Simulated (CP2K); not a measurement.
# H3NO (hydroxylamine): AM1

What is the vertical ionisation energy of H3NO (hydroxylamine) at AM1? 

The calculation is run with CP2K 2026.2.

3 further runs of the same task are left out: 3 set aside as unsound or not needed.

## 1. Starting point

H3NO: 5 atoms, total charge 0, spin state singlet. SMILES: `NO`. The shape is that of a PBE0-D4/def2-TZVP optimisation. This is one conformer, not always the lowest.

Bond lengths: N1–O2 1.422 Å, N1–H3 1.016 Å, N1–H4 1.016 Å, O2–H5 0.960 Å. Angles: N1–O2–H5 102.8°, O2–N1–H3 104.5°, O2–N1–H4 104.5°, H3–N1–H4 106.0°.

## 2. A single-point energy at AM1

The input, qs.inp:

```
&GLOBAL
   PROJECT qs
   RUN_TYPE ENERGY
   PRINT_LEVEL MEDIUM
&END GLOBAL

&FORCE_EVAL
   METHOD Quickstep
   &DFT
      &QS
         METHOD AM1
         EPS_DEFAULT 1.0E-10
         &SE
            &COULOMB
               CUTOFF [angstrom] 50
               RC_RANGE [angstrom] 0
            &END COULOMB
            &EXCHANGE
               CUTOFF [angstrom] 50
               RC_RANGE [angstrom] 0
            &END EXCHANGE
         &END SE
      &END QS
      &POISSON
         PERIODIC NONE
         POISSON_SOLVER ANALYTIC
      &END POISSON
      &SCF
         SCF_GUESS ATOMIC
         EPS_SCF 1.0E-06
         MAX_SCF 150
         &DIAGONALIZATION
            ALGORITHM STANDARD
         &END DIAGONALIZATION
         &MIXING
            METHOD DIRECT_P_MIXING
            ALPHA 0.4
         &END MIXING
      &END SCF
      &PRINT
         &MOMENTS
            PERIODIC F
            REFERENCE COM
            MAX_MOMENT 1
         &END MOMENTS
         &MO ON
            ENERGIES T
            OCCUPATION_NUMBERS T
            NDIGITS 6
            &EACH
               QS_SCF 0
            &END EACH
            ADD_LAST NUMERIC
         &END MO
         &HIRSHFELD OFF
         &END HIRSHFELD
      &END PRINT
   &END DFT
   &SUBSYS
      &CELL
         ABC 14.2 14.2 13
         PERIODIC NONE
      &END CELL
      &COORD
         UNIT bohr
         N     -0.3120316    -0.6827392    -0.6069233
         O      0.6887296     1.2586332     0.9600943
         H     -0.3074395    -2.2488119     0.5041222
         H     -2.1574058    -0.2075675    -0.8432147
         H      2.0881663     1.8804665    -0.0140596
      &END COORD
      &TOPOLOGY
         &CENTER_COORDINATES
         &END CENTER_COORDINATES
      &END TOPOLOGY
   &END SUBSYS
&END FORCE_EVAL
```

Command:

```console
$ OMP_NUM_THREADS=1 cp2k.psmp -i qs.inp -o qs.out
```

Standard output, shortened:

```text
CP2K| version string:                                       CP2K version 2026.2
[...]
 GLOBAL| Method name                                                        CP2K
[...]
 GLOBAL| Run type                                                         ENERGY
[...]
                             - Atoms:                                          5
[...]
                             - Spherical basis functions:                     11
[...]
 Number of electrons:                                                         14
[...]
     1 P_Mix/Diag. 0.40E+00    0.0     0.86384612       -17.3971628432 -1.74E+01
[...]
    16 DIIS/Diag.  0.21E-06    0.0     0.00000030       -20.8654717591 -4.48E-12
  *** SCF run converged in    16 steps ***
  Core-core repulsion energy [eV]:                            562.86484402574706
  Core Hamiltonian energy [eV]:                              -934.63732939334284
  Two-electron integral energy [eV]:                         -392.01175203502982
  Electronic energy [eV]:                                   -1130.64320541085772
  Total energy [eV]:                                         -567.77836138511066
  Atomic reference energy [eV]:                               566.95747901079699
  Heat of formation [kcal/mol]:                               -18.92999875704176
[...]
 SE_DIPOLE| Moment [Debye]          0.45771926       0.46710627       0.07509654
 SE_DIPOLE| Derivative [a.u.]       0.00000000       0.00000000       0.00000000
 ENERGY| Total FORCE_EVAL ( QS ) energy [hartree]            -20.865471759103880
[...]
```

Run time: 0.22 s. Hardware: 1 thread of Arm Neoverse V2, shared host.

## 3. The doublet cation at the same level

The input, calc.inp:

```
&GLOBAL
 PROJECT calc
 RUN_TYPE ENERGY
 PRINT_LEVEL MEDIUM
&END GLOBAL

&FORCE_EVAL
 METHOD QS
 &DFT
  CHARGE 1
  MULTIPLICITY 2
  SPIN_POLARIZED T
  &QS
   METHOD AM1
   EPS_DEFAULT 1.0E-10
   &SE
    &COULOMB
     CUTOFF [angstrom] 50
     RC_RANGE [angstrom] 0
    &END COULOMB
    &EXCHANGE
     CUTOFF [angstrom] 50
     RC_RANGE [angstrom] 0
    &END EXCHANGE
   &END SE
  &END QS
  ! cluster boundary conditions
  &POISSON
   PERIODIC NONE
   POISSON_SOLVER ANALYTIC
  &END POISSON
  ! self-consistent field
  &SCF
   SCF_GUESS ATOMIC
   EPS_SCF 1.0E-06
   MAX_SCF 150
   &DIAGONALIZATION
    ALGORITHM STANDARD
   &END DIAGONALIZATION
   &MIXING
    METHOD DIRECT_P_MIXING
    ALPHA 0.4
   &END MIXING
  &END SCF
  &PRINT
   &MOMENTS
    PERIODIC F
    REFERENCE COM
    MAX_MOMENT 1
   &END MOMENTS
   &MO ON
    ENERGIES T
    OCCUPATION_NUMBERS T
    NDIGITS 6
    &EACH
     QS_SCF 0
    &END EACH
    ADD_LAST NUMERIC
   &END MO
   &HIRSHFELD OFF
   &END HIRSHFELD
  &END PRINT
 &END DFT
 ! structure
 &SUBSYS
  ! box in angstrom
  &CELL
   ABC [angstrom] 14.2 14.2 13
   PERIODIC NONE
  &END CELL
  &COORD
   UNIT bohr
   N     -0.3120316    -0.6827392    -0.6069233
   O      0.6887296     1.2586332     0.9600943
   H     -0.3074395    -2.2488119     0.5041222
   H     -2.1574058    -0.2075675    -0.8432147
   H      2.0881663     1.8804665    -0.0140596
  &END COORD
  &TOPOLOGY
   &CENTER_COORDINATES
   &END CENTER_COORDINATES
  &END TOPOLOGY
 &END SUBSYS
&END FORCE_EVAL
```

Command:

```console
$ OMP_NUM_THREADS=1 cp2k.psmp calc.inp > calc.out
```

Standard output, shortened:

```text
CP2K| version string:                                       CP2K version 2026.2
[...]
 GLOBAL| Method name                                                        CP2K
[...]
 GLOBAL| Run type                                                         ENERGY
[...]
                             - Atoms:                                          5
[...]
                             - Spherical basis functions:                     11
[...]
 Number of electrons:                                                          7
[...]
     1 P_Mix/Diag. 0.40E+00    0.0     0.41257014       -16.8201189501 -1.68E+01
[...]
    17 DIIS/Diag.  0.23E-06    0.0     0.00000059       -20.4759995163 -1.06E-11
  *** SCF run converged in    17 steps ***
  Core-core repulsion energy [eV]:                            562.86484402574706
  Core Hamiltonian energy [eV]:                              -892.04813086970785
  Two-electron integral energy [eV]:                         -455.99399168269912
  Electronic energy [eV]:                                   -1120.04512671105749
  Total energy [eV]:                                         -557.18028268531032
  Atomic reference energy [eV]:                               566.95747901079699
  Heat of formation [kcal/mol]:                               225.46752138950188
[...]
 SE_DIPOLE| Moment [Debye]          0.94478850       2.00706102       1.73756742
 SE_DIPOLE| Derivative [a.u.]       0.00000000       0.00000000       0.00000000
 ENERGY| Total FORCE_EVAL ( QS ) energy [hartree]            -20.475999516322418
[...]
```

Wall time 0.22 s (1 thread of Arm Neoverse V2, shared host).

## 4. Results

At AM1:

```
                                          quantity           value
                        singlet H3NO: total energy    -20.86547 Eh
                       singlet H3NO: dipole moment          0.66 D
                         singlet H3NO: HOMO energy       -11.04 eV
                   singlet H3NO: heat of formation  -18.9 kcal/mol
                      doublet cation: total energy    -20.47600 Eh
doublet cation: HOMO energy (highest over α and β)       -20.16 eV
                 doublet cation: heat of formation  225.5 kcal/mol
vertical ionisation energy (to the doublet cation)       10.598 eV
```

**Reading.** The vertical ionisation energy comes to 10.60 eV (244 kcal/mol).
